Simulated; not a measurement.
Input file:

```yaml
crystal:
  periodic: [false, false, false]
  atoms:
    - {symbol: N, position_ang: [0.000000, -0.176115, 0.698274]}
    - {symbol: O, position_ang: [0.000000, 0.150778, -0.615224]}
    - {symbol: H, position_ang: [0.000000, 0.752120, 1.135262]}
    - {symbol: H, position_ang: [0.000000, -0.698120, -1.073059]}
basis:
  gaussian: {orbitals: cc-pVDZ}
magnetization: {spin_polarized: true, initial_magnetization: 1}
hamiltonian: {xc: {name: revPBE}}
```

```sh
$ dft run in.yaml --threads 1 --pin off --events-out ev --progress --plain --max-ram 2393MiB
```

Question: Roughly how long does this take on 1 thread of Intel Xeon 6975P-C, shared host, and how much host memory?

Answer: 0.51 s wall and 0.09 GiB.

```
449 factors; their error is unknown
mean field evaluation 1: about -3563.6698 eV, gradient 2.4e1 eV
mean field evaluation 2: about -3562.5785 eV, gradient 2.9e1 eV
mean field evaluation 4: about -3565.9963 eV, gradient 9.3e-1 eV
mean field evaluation 8: about -3565.9760 eV, gradient 2.2e-2 eV
mean field evaluation 16: about -3565.9760 eV, gradient 4.2e-6 eV
mean field -3565.97596414 eV, -131.0471995768 hartree, gradient 4.2e-6 eV, S^2 0.752011; 0 other end points of the search recorded, 0 dependent functions left out
reference -3565.97598571 eV, -131.0472003695 hartree; 9, 8 occupied and 29, 30 virtual orbitals, 449 factors
Total energy: -3565.97598571 eV, -131.0472003695 hartree
```
